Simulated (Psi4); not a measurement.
# SiH3F (SMILES F[SiH3]) at HF-3c/MINIX (density fitting, scan variable d4)

We compute an energy scan of SiH3F. 

The calculation is run with Psi4 1.11.

### Step 1. Starting point

The species is SiH3F (5 atoms), meant as a singlet with charge 0. SMILES: `F[SiH3]`. The coordinates come from a PBE0-D4/def2-TZVP relaxation.

Bond lengths: F1–Si2 1.600 Å, Si2–H3 1.482 Å, Si2–H4 1.482 Å, Si2–H5 1.482 Å. Angles: F1–Si2–H3 108.3°, F1–Si2–H4 108.3°, F1–Si2–H5 108.3°, H3–Si2–H4 110.6°, H3–Si2–H5 110.6°, H4–Si2–H5 110.6°.

### Step 2. The energy along one coordinate at HF-3c/MINIX (density fitting, scan variable d4)

Contents of calc.in:

```
memory 1600 MB

molecule system {
  0 1
  F
  Si 1 R2
  H 2 R3 1 A3
  H 2 R4 3 A4 1 D4
  H 2 R5 4 A5 3 D5

  R2 = 1.59994
  R3 = 1.481757
  A3 = 108.32834
  R4 = 1.48166
  A4 = 110.58575
  D4 = 118.57536
  R5 = 1.481652
  A5 = 110.58883
  D5 = -122.84593
  symmetry c1
}


values = [58.6, 70.6, 82.6, 94.6, 106.6, 118.6, 130.6, 142.6, 154.6, 166.6, 178.6]
energies = []
for x in values:
    system.D4 = x
    energies.append(energy("hf-3c"))
    clean()

print_out('        D4   E / Eh          dE / kcal/mol\n')
for x, en in zip(values, energies):
    print_out(f'  {x:8.3f}   {en:14.8f}  {(en - min(energies)) * 627.509474:10.3f}\n')
```

On the command line:

```console
$ psi4 calc.in calc.out -n 1
```

calc.out:

```text
[...]
  Running in c1 symmetry.
[...]
  Nuclear repulsion =   64.208624314701879
[...]
  Multiplicity = 1
[...]
  Nalpha       = 13
  Nbeta        = 13
[...]
    Number of basis functions: 22
[...]
   @DF-RHF iter   1:  -387.79934212521999   -9.66393e-01   1.03592e-02 DIIS/ADIIS
[...]
   @DF-RHF iter   8:  -387.84171310876042   -3.05162e-08   9.11325e-07 DIIS
[...]
    Orbital Energies [Eh]
    ---------------------
    Doubly Occupied:
       1A    -68.319303     2A    -25.914645     3A     -6.119381
       4A     -4.195896     5A     -4.194762     6A     -4.193504
       7A     -1.529595     8A     -0.732678     9A     -0.637372
      10A     -0.589636    11A     -0.572626    12A     -0.468121
      13A     -0.314592
[...]
  @DF-RHF Final Energy:  -387.84171310876042
   => Energetics <=
    Nuclear Repulsion Energy =             64.2109736219497051
    One-Electron Energy =                -668.5604824866413765
    Two-Electron Energy =                 216.4981172002887604
    Total Energy =                       -387.8417131087603593
[...]
 Multipole Moments:
 ------------------------------------------------------------------------------------
     Multipole            Electronic (a.u.)      Nuclear  (a.u.)        Total (a.u.)
 ------------------------------------------------------------------------------------
 L = 1.  Multiply by 2.5417464519 to convert [e a0] to [Debye]
 Dipole X            :         -1.6121529            1.0337372           -0.5784157
 Dipole Y            :          0.3131337           -0.1878972            0.1252365
 Dipole Z            :         -2.7273744            3.3492706            0.6218961
 Magnitude           :                                                    0.8584892
[...]
```

It took 9.9 s on 1 thread of Intel Xeon Platinum 8259CL at 2.50GHz (Skylake/Cascade Lake), shared host; peak memory 0.21 GiB.

The scan, from its lowest point:

| H4–Si2–H3–F1 (°) | energy (kJ/mol) |
| --- | --- |
| 58.600 | 494.5 |
| 70.600 | 282.7 |
| 82.600 | 145.3 |
| 94.600 | 60.5 |
| 106.600 | 14.5 |
| 118.600 | 0.0 |
| 130.600 | 14.6 |
| 142.600 | 60.7 |
| 154.600 | 145.7 |
| 166.600 | 283.4 |
| 178.600 | 495.5 |
